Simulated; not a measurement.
The input, for the program:

```yaml
crystal:
  periodic: [false, false, false]
  atoms:
    - {symbol: N, position_ang: [0.000000, -0.100371, 0.899255]}
    - {symbol: Mg, position_ang: [0.000000, 0.023385, -0.573555]}
    - {symbol: H, position_ang: [0.000000, 0.830891, 1.334069]}
basis:
  gaussian: {orbitals: 6-31G}
magnetization: {spin_polarized: true, initial_magnetization: 0}
hamiltonian: {xc: {name: B3LYP}}
correlation: {method: ccsdt, electrons: valence}
output: {forces: true}
```

```sh
$ dft run in.yaml --threads 1 --pin off --events-out ev --progress --plain --max-ram 2393MiB
```

Log:

```
519 factors; integrals over basis functions are off by at most 1.4e-7 eV
mean field evaluation 1: about -6926.0520 eV, gradient 5.9e1 eV
mean field evaluation 2: about -6926.1115 eV, gradient 5.9e1 eV
mean field evaluation 4: about -6935.6911 eV, gradient 3.5e1 eV
mean field evaluation 8: about -6944.5092 eV, gradient 1.9e0 eV
mean field evaluation 16: about -6944.5726 eV, gradient 8.5e-5 eV
mean field evaluation 32: about -6944.6976 eV, gradient 1.8e-6 eV
mean field evaluation 64: about -6900.7340 eV, gradient 2.8e1 eV
mean field -6944.69755211 eV, -255.2129277550 hartree, gradient 6.3e-6 eV, S^2 0.488439; 6 other end points of the search recorded, 0 dependent functions left out
2 core orbitals not correlated: weight in the atoms' cores, before any rotation towards them, 1.000 or more for the frozen orbitals, at most 0.000 for the correlated occupied ones
reference -6922.15182190 eV, -254.3843874518 hartree; 8, 8 occupied and 14, 14 virtual orbitals, 519 factors
second order -3.77673197 eV of doubles, -0.36585428 eV of singles
cycle   1  -3.67052583 eV  change    4.9e-1 eV  update   1.1e-1
cycle   2  -3.98694584 eV  change   -3.2e-1 eV  update   7.6e-2
cycle   3  -4.11921412 eV  change   -1.3e-1 eV  update   2.8e-2
...
cycle  21  -4.34739146 eV  change    6.4e-6 eV  update   1.5e-5
cycle  22  -4.34740195 eV  change   -1.0e-5 eV  update   9.9e-6
cycle  23  -4.34740262 eV  change   -6.7e-7 eV  update   7.4e-6
cycle  24  -4.34741015 eV  change   -7.5e-6 eV  update   5.8e-6
cycle  25  -4.34741961 eV  change   -9.5e-6 eV  update   4.3e-6
cycle  26  -4.34742640 eV  change   -6.8e-6 eV  update   3.0e-6
cycle  27  -4.34743528 eV  change   -8.9e-6 eV  update   1.7e-6
cycle  28  -4.34743768 eV  change   -2.4e-6 eV  update   1.1e-6
cycle  29  -4.34744102 eV  change   -3.3e-6 eV  update   6.3e-7
cycle  30  -4.34744174 eV  change   -7.2e-7 eV  update   3.0e-7
the calculation of the forces begins
Total energy: -6926.49926364 eV, -254.5441529890 hartree
Atom 0 at     0.000000    -0.100371     0.899255 Å, force     0.000000    -1.280316    17.826215 eV/Å
Atom 1 at     0.000000     0.023385    -0.573555 Å, force    -0.000000     0.995182   -18.896633 eV/Å
Atom 2 at     0.000000     0.830891     1.334069 Å, force    -0.000000     0.285135     1.070418 eV/Å
Dipole moment:     0.000000     0.079281    -0.459677 e Å
```

Forces (eV/Å):
```
N     0.000  -1.280  17.826
Mg    0.000   0.995 -18.897
H     0.000   0.285   1.070
```

Ran on 1 thread of Arm Neoverse V2, shared host: 27 s wall, 0.4 GiB peak host memory.
